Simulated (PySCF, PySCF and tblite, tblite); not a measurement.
# diethyl ether (C4H10O): conformers and averaged spectra, part 4 of 4

PySCF and tblite. Atoms count from 0. Earlier steps stand in the parts before.

### 16 Shieldings, conformer 1: BLYP/pcSseg-1

The job: settings as JSON, then the geometry in Å.

```
{"job": {"xc": "BLYP", "basis": "pcSseg-1", "kind": "nmr", "pop": false}, "charge": 0, "multiplicity": 1}
C     -2.223614    -0.619603     0.350930
C     -1.072034     0.049339    -0.360773
O     -0.292838     0.725556     0.585430
C      0.740880     1.509387     0.057543
C      1.922127     0.709086    -0.463274
H     -1.848175    -1.331954     1.100620
H     -2.859526    -1.165636    -0.361576
H     -2.840048     0.127899     0.871711
H     -0.475696    -0.708811    -0.908138
H     -1.450049     0.762892    -1.124264
H      1.071391     2.163883     0.879776
H      0.348836     2.171556    -0.743288
H      1.656854     0.095315    -1.338039
H      2.735334     1.384700    -0.768100
H      2.305061     0.038683     0.320809
```

What it wrote:

```text
coarse grid: 11632 points
cycle   1  E = -233.3195078834  dE =  2.516e-01  |g| = 7.869e-01  |ddm| = 3.169e+00
cycle   2  E = -232.9359161495  dE =  3.836e-01  |g| = 1.551e+00  |ddm| = 2.969e+00
cycle   3  E = -233.4435944117  dE = -5.077e-01  |g| = 2.289e-01  |ddm| = 2.486e+00
cycle   4  E = -233.4531806626  dE = -9.586e-03  |g| = 7.692e-02  |ddm| = 2.241e-01
cycle   5  E = -233.4544823577  dE = -1.302e-03  |g| = 1.303e-02  |ddm| = 6.265e-02
cycle   6  E = -233.4545194943  dE = -3.714e-05  |g| = 3.776e-03  |ddm| = 1.402e-02
cycle   7  E = -233.4545223892  dE = -2.895e-06  |g| = 1.119e-03  |ddm| = 3.384e-03
final grid: 109760 points
cycle   8  E = -233.5172386137  dE = -3.024e-05  |g| = 1.133e-02  |ddm| = 2.256e-02
cycle   9  E = -233.5171815647  dE =  5.705e-05  |g| = 2.029e-02  |ddm| = 2.032e-02
cycle  10  E = -233.5172651624  dE = -8.360e-05  |g| = 2.233e-03  |ddm| = 1.396e-02
cycle  11  E = -233.5172661696  dE = -1.007e-06  |g| = 1.904e-04  |ddm| = 2.266e-03
cycle  12  E = -233.5172661783  dE = -8.744e-09  |g| = 3.861e-05  |ddm| = 2.154e-04
cycle  13  E = -233.5172661786  dE = -2.730e-10  |g| = 1.774e-05  |ddm| = 5.010e-05
converged SCF energy = -233.5172661786

GIAO shielding tensors (ppm)
atom      isotropic    diamagn.    paramagn.     s11        s22        s33       span
  0 C      156.714     245.317     -88.603    141.838    153.108    175.197     33.359
  1 C      106.028     246.113    -140.085     69.485     95.706    152.894     83.409
  2 O      257.218     399.201    -141.983    218.436    257.966    295.251     76.816
  3 C      103.308     242.173    -138.865     71.193     83.909    154.822     83.630
  4 C      160.181     247.799     -87.618    139.680    164.022    176.842     37.161
  5 H       30.051      30.222      -0.171     26.568     28.546     35.039      8.471
  6 H       30.345      28.069       2.277     26.935     27.876     36.225      9.290
  7 H       30.019      28.661       1.358     26.741     28.213     35.102      8.361
  8 H       27.461      33.089      -5.628     22.516     28.660     31.207      8.691
  9 H       28.410      30.933      -2.523     25.123     27.703     32.405      7.281
 10 H       27.355      29.003      -1.648     22.256     27.529     32.280     10.023
 11 H       27.930      29.745      -1.815     23.203     28.509     32.079      8.875
 12 H       29.657      31.369      -1.712     25.422     29.725     33.824      8.402
 13 H       30.613      27.956       2.657     27.285     28.062     36.492      9.207
 14 H       30.391      30.625      -0.235     27.243     28.361     35.568      8.325
```

Wall time 13 s (1 thread of Arm Neoverse V2, shared host); peak memory 0.61 GiB.

Key values: HOMO -5.59 eV, LUMO 0.73 eV; dipole 1.11 D.

### 17 Shieldings, conformer 2: BLYP/pcSseg-1

The job: settings as JSON, then the geometry in Å.

```
{"job": {"xc": "BLYP", "basis": "pcSseg-1", "kind": "nmr", "pop": false}, "charge": 0, "multiplicity": 1}
C      2.305032     0.217128     0.493010
C      1.253329    -0.009222    -0.566022
O      0.000471    -0.103577     0.046138
C     -1.051120    -0.310591    -0.850447
C     -2.347934    -0.390787    -0.081799
H      2.094047     1.140453     1.052392
H      3.303425     0.303202     0.039516
H      2.316763    -0.618406     1.208550
H      1.261257     0.821786    -1.303394
H      1.474480    -0.934913    -1.139196
H     -0.886575    -1.243583    -1.430592
H     -1.092631     0.513870    -1.593775
H     -2.314320    -1.217323     0.643603
H     -2.523936     0.542320     0.473941
H     -3.195643    -0.557308    -0.763023
```

What it wrote:

```text
coarse grid: 11632 points
cycle   1  E = -233.3207785388  dE =  2.608e-01  |g| = 7.909e-01  |ddm| = 3.167e+00
cycle   2  E = -232.9061592693  dE =  4.146e-01  |g| = 1.598e+00  |ddm| = 2.957e+00
cycle   3  E = -233.4463761984  dE = -5.402e-01  |g| = 2.251e-01  |ddm| = 2.465e+00
cycle   4  E = -233.4555974148  dE = -9.221e-03  |g| = 7.852e-02  |ddm| = 2.140e-01
cycle   5  E = -233.4569501735  dE = -1.353e-03  |g| = 1.201e-02  |ddm| = 6.455e-02
cycle   6  E = -233.4569861168  dE = -3.594e-05  |g| = 2.279e-03  |ddm| = 1.421e-02
cycle   7  E = -233.4569870633  dE = -9.465e-07  |g| = 8.824e-04  |ddm| = 2.134e-03
final grid: 109760 points
cycle   8  E = -233.5194305929  dE = -3.362e-05  |g| = 1.099e-02  |ddm| = 2.531e-02
cycle   9  E = -233.5193815778  dE =  4.902e-05  |g| = 1.892e-02  |ddm| = 1.907e-02
cycle  10  E = -233.5194562421  dE = -7.466e-05  |g| = 2.061e-03  |ddm| = 1.252e-02
cycle  11  E = -233.5194570774  dE = -8.353e-07  |g| = 1.478e-04  |ddm| = 2.022e-03
cycle  12  E = -233.5194570830  dE = -5.541e-09  |g| = 2.693e-05  |ddm| = 1.614e-04
cycle  13  E = -233.5194570831  dE = -1.385e-10  |g| = 1.166e-05  |ddm| = 3.148e-05
converged SCF energy = -233.5194570831

GIAO shielding tensors (ppm)
atom      isotropic    diamagn.    paramagn.     s11        s22        s33       span
  0 C      156.831     245.515     -88.683    141.573    153.832    175.090     33.517
  1 C      102.315     244.127    -141.812     71.365     81.504    154.077     82.712
  2 O      251.162     401.193    -150.032    213.156    263.067    277.262     64.107
  3 C      102.354     244.111    -141.757     71.406     81.563    154.093     82.687
  4 C      156.788     245.497     -88.709    141.537    153.785    175.043     33.506
  5 H       29.991      30.072      -0.081     26.703     28.413     34.858      8.154
  6 H       30.358      27.265       3.093     26.961     27.834     36.278      9.317
  7 H       29.983      29.819       0.164     26.699     28.380     34.870      8.172
  8 H       27.928      30.821      -2.893     24.531     27.233     32.021      7.491
  9 H       27.919      30.543      -2.624     24.528     27.218     32.010      7.482
 10 H       27.922      30.539      -2.617     24.517     27.222     32.027      7.510
 11 H       27.929      30.813      -2.884     24.540     27.236     32.013      7.473
 12 H       29.983      29.814       0.168     26.697     28.395     34.856      8.159
 13 H       29.981      30.041      -0.060     26.697     28.386     34.860      8.162
 14 H       30.351      27.229       3.122     26.955     27.828     36.269      9.313
```

Run time: 14 s. Hardware: 1 thread of Arm Neoverse V2, shared host; peak memory 0.61 GiB.

Key values: HOMO -5.61 eV, LUMO 0.73 eV; dipole 1.00 D.

### 18 Shieldings, conformer 3: BLYP/pcSseg-1

The job: settings as JSON, then the geometry in Å.

```
{"job": {"xc": "BLYP", "basis": "pcSseg-1", "kind": "nmr", "pop": false}, "charge": 0, "multiplicity": 1}
C      2.100818    -0.046895    -0.660611
C      0.971196     0.632870     0.092353
O      0.094423    -0.282685     0.696129
C     -0.925961    -0.774229    -0.133130
C     -2.132721     0.145646    -0.184305
H      2.665543    -0.707030     0.013948
H      2.794778     0.697289    -1.080207
H      1.723654    -0.657682    -1.494982
H      1.384176     1.249641     0.906804
H      0.424889     1.325371    -0.578261
H     -1.218951    -1.751934     0.282583
H     -0.548519    -0.969460    -1.156522
H     -2.934480    -0.295587    -0.796203
H     -2.523519     0.318244     0.829880
H     -1.879739     1.124429    -0.621458
```

What it wrote:

```text
coarse grid: 11632 points
cycle   1  E = -233.3172757710  dE =  2.424e-01  |g| = 7.860e-01  |ddm| = 3.180e+00
cycle   2  E = -232.9516414034  dE =  3.656e-01  |g| = 1.523e+00  |ddm| = 2.967e+00
cycle   3  E = -233.4409477033  dE = -4.893e-01  |g| = 2.315e-01  |ddm| = 2.495e+00
cycle   4  E = -233.4507464587  dE = -9.799e-03  |g| = 7.733e-02  |ddm| = 2.265e-01
cycle   5  E = -233.4520602261  dE = -1.314e-03  |g| = 1.392e-02  |ddm| = 6.359e-02
cycle   6  E = -233.4521000374  dE = -3.981e-05  |g| = 4.441e-03  |ddm| = 1.433e-02
cycle   7  E = -233.4521042192  dE = -4.182e-06  |g| = 1.062e-03  |ddm| = 3.825e-03
final grid: 109760 points
cycle   8  E = -233.5153573589  dE = -3.871e-05  |g| = 1.103e-02  |ddm| = 2.451e-02
cycle   9  E = -233.5153014448  dE =  5.591e-05  |g| = 1.984e-02  |ddm| = 2.019e-02
cycle  10  E = -233.5153830980  dE = -8.165e-05  |g| = 2.225e-03  |ddm| = 1.379e-02
cycle  11  E = -233.5153840720  dE = -9.740e-07  |g| = 2.554e-04  |ddm| = 2.301e-03
cycle  12  E = -233.5153840871  dE = -1.513e-08  |g| = 4.344e-05  |ddm| = 2.874e-04
cycle  13  E = -233.5153840875  dE = -4.038e-10  |g| = 1.085e-05  |ddm| = 5.899e-05
converged SCF energy = -233.5153840875

GIAO shielding tensors (ppm)
atom      isotropic    diamagn.    paramagn.     s11        s22        s33       span
  0 C      160.442     246.639     -86.197    138.827    165.757    176.743     37.916
  1 C      109.207     244.472    -135.265     77.534     94.005    156.081     78.547
  2 O      268.595     398.369    -129.775    214.303    293.107    298.375     84.072
  3 C      109.167     244.351    -135.185     77.559     93.973    155.968     78.409
  4 C      160.310     246.797     -86.487    138.627    165.654    176.648     38.021
  5 H       30.394      29.297       1.097     27.167     28.228     35.787      8.620
  6 H       30.736      28.200       2.536     27.110     28.159     36.940      9.830
  7 H       29.883      30.714      -0.831     25.660     29.962     34.029      8.369
  8 H       27.734      30.249      -2.516     22.600     27.935     32.666     10.066
  9 H       27.953      32.140      -4.187     22.691     29.577     31.592      8.901
 10 H       27.731      30.032      -2.301     22.594     27.926     32.673     10.080
 11 H       27.951      31.943      -3.992     22.705     29.558     31.590      8.884
 12 H       30.724      28.205       2.519     27.108     28.147     36.916      9.808
 13 H       30.382      29.454       0.928     27.163     28.222     35.762      8.598
 14 H       29.854      30.874      -1.019     25.627     29.942     33.994      8.368
```

Wall time 14 s (1 thread of Arm Neoverse V2, shared host); peak memory 0.61 GiB.

This run: HOMO -5.54 eV, LUMO 0.62 eV; dipole 1.21 D.

### 19 Boltzmann average: properties at BLYP/pcSseg-1

The job: settings as JSON, then the geometry in Å.

```
{"job": {"study": "conf", "smiles": "CCOCC", "search": {"seed": 8308, "n_embed": 90, "ff_keep": 18, "window": 3.0, "nmax": 8, "temps": [220, 260, 298.15, 340, 380], "t_ref": 298.15, "order": 0.002, "geom": true}, "level": {"nmr": {"xc": "BLYP", "basis": "pcSseg-1"}, "change": "BLYP/pcSseg-1", "top": 4}, "kind": "conf"}, "charge": 0, "multiplicity": 1}
C      2.305032     0.217128     0.493010
C      1.253329    -0.009222    -0.566022
O      0.000471    -0.103577     0.046138
C     -1.051120    -0.310591    -0.850447
C     -2.347934    -0.390787    -0.081799
H      2.094047     1.140453     1.052392
H      3.303425     0.303202     0.039516
H      2.316763    -0.618406     1.208550
H      1.261257     0.821786    -1.303394
H      1.474480    -0.934913    -1.139196
H     -0.886575    -1.243583    -1.430592
H     -1.092631     0.513870    -1.593775
H     -2.314320    -1.217323     0.643603
H     -2.523936     0.542320     0.473941
H     -3.195643    -0.557308    -0.763023
```

What it wrote:

```text
conformer  sym    E(xTB)   E(DFT)   G(298.15 K)  weight  dipole/D
    1     C1      0.024    0.903    0.385   0.3325    1.110
    2     C2v     0.000    0.000    0.000   0.6364    1.002
    3     C2      0.371    1.759    1.789   0.0311    1.207

mean shielding (ppm) by class
class atoms           220 K      260 K   298.15 K      340 K      380 K
  0 C  0,4          157.211    157.349    157.465    157.576    157.666
  1 C  1,3          102.926    103.139    103.324    103.502     103.65
  2 O  2            252.693    253.243    253.717    254.176    254.558
  3 H  5,6,7         30.126     30.133     30.138     30.144     30.149
  4 H  8,9,10        27.894     27.884     27.877      27.87     27.865
```

Run time: 42 s. Hardware: 1 thread of Arm Neoverse V2, shared host. This counts the runs that the step sums up.

Against the first level, at 298 K (shifts, ppm; largest changes first):

| atoms | WP04/pcSseg-1 in chloroform | BLYP/pcSseg-1 | change |
| --- | --- | --- | --- |
| O2 | 55.5 | 80.0 | +24.4 |
| C1, C3 | 69.8 | 72.0 | +2.2 |
| C0, C4 | 18.9 | 17.8 | -1.0 |
| H8, H9, H10, H11 | 3.23 | 3.48 | +0.25 |
| H5, H6, H7 and 3 more | 1.17 | 1.22 | +0.05 |

Weights: from PBE0/def2-TZVP in chloroform energies 1: 24 %, 2: 75 %, 3: 1 %; from BLYP/pcSseg-1 energies 1: 33 %, 2: 64 %, 3: 3 % (with a dispersion term where the level has one and the same thermal terms, so they don't follow from the SCF energies alone). Times: 2.8 min and 42 s.

### 20 Summary of results

This closing draws on all 4 parts.

| quantity | value |
| --- | --- |
| conformers | 3; the first in weight is no. 2 (C2v), 75 % at 298 K |
| root-mean-square dipole | 1.33 D |
| averaged $^{13}$C shifts (WP04/pcSseg-1 in chloroform) | 69.8, 18.9 ppm |
| averaged $^{1}$H shifts (WP04/pcSseg-1 in chloroform) | 3.23, 1.17 ppm |

In words: Conformer 2 leads with 75 % at 298 K, and its share goes from 87 % at 220 K to 64 % at 380 K. Among conformers over 5 %, C1, C3 differ by 1.7 ppm, while the average moves by 0.5 ppm from 220 to 380 K. Against 2 measured $^{1}$H shifts the average misses by 0.14 ppm, the leading conformer alone by 0.15 ppm. Against 2 measured $^{13}$C shifts the average misses by 3.8 ppm, the leading conformer alone by 4.2 ppm. Vibration is missing from the shifts, so part of that gap is not the functional's. Among vicinal couplings, C1–H10 differs most between the conformers listed (2.4 for no. 2, 5.0 for no. 1, 7.7 for no. 3; average 3.0 Hz). Between WP04/pcSseg-1 in chloroform and BLYP/pcSseg-1, O2 changes most, by 24.4 ppm; the energies behind both averages, dispersion terms included where typed, rank the same conformer first.
